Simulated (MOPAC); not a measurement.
Potential energy surface of H₂Cl, doublet: collinear H-Cl-H surface. Scanned: H-Cl distance and Cl-H distance.

Computed with PM6, unrestricted, heats of formation (MOPAC 23.2.5).

Energy in kcal/mol above the lowest grid point; x is the H-Cl distance (Å), y the Cl-H distance (Å).

```
|3100146999999|
|3100146999999|
|2100146999999|
|3100246999999|
|3100246899999|
|3100246799999|
|3100134555555|
|3200123343333|
|4200112222111|
|4200000000000|
|5311000000000|
|7532221111111|
|9754433333223|
```
Scale: ten equal steps from 0.0 (start of '0') to 74.7 (end of '9'), in the order '0123456789'; the grid is unevenly spaced. Columns, left to right: x = 1.09, 1.16, 1.29, 1.38, 1.52, 1.65, 1.79, 1.94, 2.15, 2.32, 2.71, 3.08, 3.71. Rows, bottom to top: y = 1.09, 1.16, 1.26, 1.37, 1.52, 1.64, 1.74, 1.96, 2.11, 2.30, 2.66, 3.16, 3.71.

Values above 75 kcal/mol are shown as the top step.

### Question
List the wells on the grid and the pass between the two lowest.

### Answer
Points that lie below all their neighbours on the grid: x = 1.29, y = 2.66 (0.0 kcal/mol); x = 2.71, y = 1.26 (0.5 kcal/mol); x = 1.38, y = 1.37 (3.4 kcal/mol). The first two are mirror images of the same shallow H + HCl well and have equal energy by symmetry; they differ here only because the grid samples the short bond at 1.29 Å in one and 1.26 Å in the other. The lowest path on the grid from the first to the second passes x = 1.79, y = 1.26 at 5.2 kcal/mol. All four points lie within step '0', so it takes the underlying energies to tell them apart. The near-symmetric well at x = 1.38, y = 1.37 is a failure of PM6: on the real surface, symmetric collinear H-Cl-H is the top of the exchange barrier.
